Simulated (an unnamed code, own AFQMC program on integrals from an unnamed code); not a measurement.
Two steps: the unnamed code writes the Fock matrix and Cholesky factors of the valence space, and afqmc projects on them the lowest state that overlaps trial and start.

```yaml
crystal:
  periodic: [false, false, false]
  atoms:
    - {symbol: C, position_ang: [0.356060, -1.275993, 1.602112]}
    - {symbol: Ti, position_ang: [0.596349, -0.107810, -0.103438]}
    - {symbol: N, position_ang: [1.020110, -1.338622, -1.443709]}
    - {symbol: N, position_ang: [2.039982, 1.015150, 0.257013]}
    - {symbol: O, position_ang: [-0.956685, 0.749525, -0.363173]}
    - {symbol: Si, position_ang: [-2.463873, 1.385903, -0.621792]}
    - {symbol: H, position_ang: [1.293404, -1.800849, 1.852023]}
    - {symbol: H, position_ang: [-0.429286, -2.032814, 1.434759]}
    - {symbol: H, position_ang: [0.064760, -0.637936, 2.453671]}
    - {symbol: H, position_ang: [0.326138, -1.896839, -1.936404]}
    - {symbol: H, position_ang: [1.943019, -1.533806, -1.822704]}
    - {symbol: H, position_ang: [2.042686, 2.031747, 0.279036]}
    - {symbol: H, position_ang: [2.944196, 0.662637, 0.565446]}
    - {symbol: H, position_ang: [-2.873223, 1.186368, -2.045898]}
    - {symbol: H, position_ang: [-2.459096, 2.850800, -0.325830]}
    - {symbol: H, position_ang: [-3.467340, 0.719941, 0.262988]}
basis:
  gaussian: {orbitals: def2-SVP}
magnetization: {spin_polarized: false}
correlation: {method: ccsd_t, electrons: outside_noble_gas, hamiltonian_folder: ham}
```

```sh
$ dft run in.yaml --threads 1 --pin off --events-out ev --progress --plain --max-ram 15360MiB --backend cuda --devices 0, --max-vram 18GiB
```

Options of the walk:

```
--method phaseless --trial cisd --walkers 800 --populations 20 --least-time 60 --time-step 0.005 --steps-per-block 50 --equilibration-blocks 40 --max-blocks 4000 --target-error 0.00037 --factor-cut 1e-05 --seed 6792 --release-times 0.24,0.48,0.8,1.2 --release-step 0.04 --release-every 5 --taylor-order 6
```

Times are imaginary, in 1/Eh. The walk had a cap of 494 s. With eight or more populations the least sampling time is a fifth of least-time, and the error comes from their spread.

afqmc prints:

```
orbitals 137  electrons 19 19  factors 1205 of 1593
reference energy -1364.54443599 Eh
CCSD correlation -0.97320615 Eh in 14 cycles, weight of the determinant in the CISD state 0.7088
energy of the start -1365.517638 Eh
 block  time / (1/Eh)  mean weight  energy / Eh
     1     0.250  0.9987  -1365.464043
     2     0.500  1.0000  -1365.489893
     3     0.750  0.9997  -1365.509003
     4     1.000  0.9998  -1365.522127
     5     1.250  0.9986  -1365.533361
     7     1.750  1.0011  -1365.544721
     9     2.250  1.0004  -1365.555287
    11     2.750  1.0010  -1365.553669
    21     5.250  1.0006  -1365.562525
    31     7.750  0.9996  -1365.554109
    41    10.250  1.0015  -1365.554584
    51    12.750  0.9995  -1365.561909
    61    15.250  0.9992  -1365.558262
    71    17.750  1.0010  -1365.569119
    81    20.250  1.0014  -1365.562733
    91    22.750  0.9991  -1365.558800
   101    25.250  1.0003  -1365.564403
   111    27.750  0.9992  -1365.563649
   121    30.250  0.9991  -1365.575291
   131    32.750  0.9994  -1365.571921
   141    35.250  1.0011  -1365.557364
   146    36.500  0.9985  -1365.552508
   151    37.750  0.9996  -1365.556574
   161    40.250  1.0010  -1365.562636
   171    42.750  1.0008  -1365.561919
   181    45.250  1.0002  -1365.569436
   191    47.750  0.9999  -1365.562620
   201    50.250  0.9988  -1365.576186
   206    51.500  1.0011  -1365.561904
error from the spread of 20 populations
released: time / (1/Eh)  energy / Eh  error  mean overlap
  0.24  -1365.561674  0.001045  0.9957
  0.48  -1365.561694  0.001342  0.9908
  0.80  -1365.562774  0.002307  0.9870
  1.20  -1365.561397  0.003227  0.9848
energy -1365.561587 +/- 0.001060 Eh
(rows thinned)
```

The run passed its tests (sampling time, drift between the halves within three errors, error under three times the target), which doesn't prove that it has relaxed, ending at its cap on processor time.

Against this walk (error 28.8 meV) on the same determinant: CCSD(T) 119.0 meV higher. The error is statistical and leaves out the bias of the constraint. None of these is a sure reference here. The released energies get too noisy after the second time (errors over twice the walk's own, or jumping) (meV from the phaseless value at times in 1/Eh: -2 ± 28 at 0.24, -3 ± 37 at 0.48, -32 ± 63 at 0.80, 5 ± 88 at 1.20), so they give no level.

Cautions: constraint bias not in the error; error above the target (28.8 against 10.1 meV); no relativity below Rb; outer-core shells of the metal frozen.

The walk took 8.3 min on 1 × NVIDIA H100 80GB HBM3 with 2 threads of AMD EPYC 7R13 Processor (Zen 3), on a shared host (the card was shared). The log's last line is the phaseless energy.
